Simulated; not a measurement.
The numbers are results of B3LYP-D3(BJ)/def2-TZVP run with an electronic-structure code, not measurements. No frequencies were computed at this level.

Input:
```yaml
crystal:
  periodic: [false, false, false]
  atoms:
    - { symbol: C, position_ang: [-2.072424, 0.163389, 0.191425] }
    - { symbol: C, position_ang: [-0.816361, 0.33677, -0.06906] }
    - { symbol: C, position_ang: [0.442889, 0.50564, -0.327604] }
    - { symbol: C, position_ang: [1.523384, -0.466333, 0.042935] }
    - { symbol: H, position_ang: [-2.733681, -0.336669, -0.499254] }
    - { symbol: H, position_ang: [-2.51794, 0.516195, 1.108704] }
    - { symbol: H, position_ang: [0.769305, 1.399448, -0.845548] }
    - { symbol: H, position_ang: [1.107647, -1.329467, 0.5565] }
    - { symbol: H, position_ang: [2.044842, -0.804633, -0.852356] }
    - { symbol: H, position_ang: [2.252339, 0.01566, 0.694256] }
basis:
  gaussian: { orbitals: def2-tzvp }
hamiltonian:
  xc: b3lyp
  dispersion: d3bj
relax:
  max_steps: 150
```

Output:

```
Functional definition: B3LYP
984 factors; their error is unknown
mean field evaluation 1: about -4236.3873 eV, gradient 6.3e1 eV
mean field evaluation 2: about -4233.4348 eV, gradient 7.0e1 eV
mean field evaluation 4: about -4245.9789 eV, gradient 6.3e0 eV
mean field evaluation 8: about -4246.0753 eV, gradient 9.7e-2 eV
mean field evaluation 16: about -4246.0613 eV, gradient 3.8e-5 eV
mean field -4246.06131695 eV, -156.0398753142 hartree, gradient 3.9e-5 eV, S^2 0.000000; 0 other end points of the search recorded, 0 dependent functions left out
reference -4246.06158497 eV, -156.0398851639 hartree; 15, 15 occupied and 145, 145 virtual orbitals, 984 factors
relax step   1: F+E_penalty+E_count = -4246.33645880 eV  Δ(F+E_penalty+E_count) = +0.000e0 eV  max|allowed force component| = 3.178e-1 eV/Å  Δτ_max = 0.0000 Å  (27 SCF iters, accepted)
these checks for a lower state are left out or cut short: starts, cluster_reference, orbital_swaps, neighbouring_geometries, increment
984 factors; their error is unknown
mean field -4246.06389464 eV, -156.0399700424 hartree, gradient 8.7e-6 eV, S^2 0.000000; 0 other end points of the search recorded, 0 dependent functions left out
reference -4246.06416380 eV, -156.0399799341 hartree; 15, 15 occupied and 145, 145 virtual orbitals, 984 factors
relax step   2: F+E_penalty+E_count = -4246.33813651 eV  Δ(F+E_penalty+E_count) = -1.678e-3 eV  max|allowed force component| = 2.792e-1 eV/Å  Δτ_max = 0.0301 Å  (31 SCF iters, accepted)
these checks for a lower state are left out or cut short: starts, cluster_reference, orbital_swaps, neighbouring_geometries, increment
984 factors; their error is unknown
mean field -4246.06934373 eV, -156.0401702931 hartree, gradient 8.7e-6 eV, S^2 0.000000; 0 other end points of the search recorded, 0 dependent functions left out
reference -4246.06961287 eV, -156.0401801835 hartree; 15, 15 occupied and 145, 145 virtual orbitals, 984 factors
relax step   3: F+E_penalty+E_count = -4246.34345154 eV  Δ(F+E_penalty+E_count) = -5.315e-3 eV  max|allowed force component| = 2.414e-1 eV/Å  Δτ_max = 0.0245 Å  (32 SCF iters, accepted)
these checks for a lower state are left out or cut short: starts, cluster_reference, orbital_swaps, neighbouring_geometries, increment
984 factors; their error is unknown
mean field evaluation 32: about -4246.0802 eV, gradient 1.4e0 eV
mean field -4246.06917449 eV, -156.0401640736 hartree, gradient 8.7e-6 eV, S^2 0.000000; 0 other end points of the search recorded, 0 dependent functions left out
reference -4246.06944350 eV, -156.0401739595 hartree; 15, 15 occupied and 145, 145 virtual orbitals, 984 factors
relax step   4: F+E_penalty+E_count = -4246.34310077 eV  Δ(F+E_penalty+E_count) = +3.508e-4 eV  max|allowed force component| = 2.197e-1 eV/Å  Δτ_max = 0.0165 Å  (31 SCF iters, rejected (line search))
these checks for a lower state are left out or cut short: starts, cluster_reference, orbital_swaps, neighbouring_geometries, increment
984 factors; their error is unknown
mean field -4246.07071011 eV, -156.0402205064 hartree, gradient 8.7e-6 eV, S^2 0.000000; 0 other end points of the search recorded, 0 dependent functions left out
reference -4246.07097877 eV, -156.0402303795 hartree; 15, 15 occupied and 145, 145 virtual orbitals, 984 factors
relax step   5: F+E_penalty+E_count = -4246.34466821 eV  Δ(F+E_penalty+E_count) = -1.217e-3 eV  max|allowed force component| = 3.675e-2 eV/Å  Δτ_max = 0.0081 Å  (32 SCF iters, accepted)
these checks for a lower state are left out or cut short: starts, cluster_reference, orbital_swaps, neighbouring_geometries, increment
984 factors; their error is unknown
mean field -4246.07102257 eV, -156.0402319891 hartree, gradient 8.7e-6 eV, S^2 0.000000; 0 other end points of the search recorded, 0 dependent functions left out
reference -4246.07129109 eV, -156.0402418572 hartree; 15, 15 occupied and 145, 145 virtual orbitals, 984 factors
relax step   6: F+E_penalty+E_count = -4246.34490958 eV  Δ(F+E_penalty+E_count) = -2.414e-4 eV  max|allowed force component| = 1.539e-2 eV/Å  Δτ_max = 0.0081 Å  (32 SCF iters, accepted)
these checks for a lower state are left out or cut short: starts, cluster_reference, orbital_swaps, neighbouring_geometries, increment
984 factors; their error is unknown
mean field -4246.07097546 eV, -156.0402302577 hartree, gradient 8.7e-6 eV, S^2 0.000000; 0 other end points of the search recorded, 0 dependent functions left out
reference -4246.07124401 eV, -156.0402401268 hartree; 15, 15 occupied and 145, 145 virtual orbitals, 984 factors
relax step   7: F+E_penalty+E_count = -4246.34493294 eV  Δ(F+E_penalty+E_count) = -2.336e-5 eV  max|allowed force component| = 4.095e-3 eV/Å  Δτ_max = 0.0045 Å  (32 SCF iters, accepted)
984 factors; their error is unknown
mean field evaluation 64: about -4246.0710 eV, gradient 6.0e-3 eV
mean field -4246.07097546 eV, -156.0402302577 hartree, gradient 8.7e-6 eV, S^2 0.000000; 1 other end points of the search recorded, 0 dependent functions left out
reference -4246.07124401 eV, -156.0402401268 hartree; 15, 15 occupied and 145, 145 virtual orbitals, 984 factors
Total energy: -4246.34520149 eV, -156.0503078787 hartree
Atom 0 at    -2.084934     0.167768     0.190769 Å, force    -0.000417     0.000135    -0.000068 eV/Å
Atom 1 at    -0.821373     0.339498    -0.069804 Å, force     0.002992    -0.000847     0.000309 eV/Å
Atom 2 at     0.443861     0.504294    -0.326871 Å, force    -0.000607     0.003039    -0.001762 eV/Å
Atom 3 at     1.530827    -0.468029     0.042700 Å, force    -0.000009     0.001609     0.001535 eV/Å
Atom 4 at    -2.743349    -0.337040    -0.507779 Å, force    -0.000496     0.001313    -0.001019 eV/Å
Atom 5 at    -2.526000     0.525672     1.114716 Å, force     0.000334    -0.001545     0.001141 eV/Å
Atom 6 at     0.747197     1.409648    -0.847401 Å, force    -0.000018    -0.000183    -0.001893 eV/Å
Atom 7 at     1.122809    -1.336467     0.557876 Å, force     0.004095    -0.001343    -0.000056 eV/Å
Atom 8 at     2.061930    -0.811796    -0.848847 Å, force    -0.003305    -0.001040     0.000707 eV/Å
Atom 9 at     2.269031     0.006453     0.694639 Å, force    -0.002569    -0.001138     0.001105 eV/Å
Dipole moment:     0.090856    -0.022066    -0.000475 e Å
```

Cost: roughly 25 core-seconds.
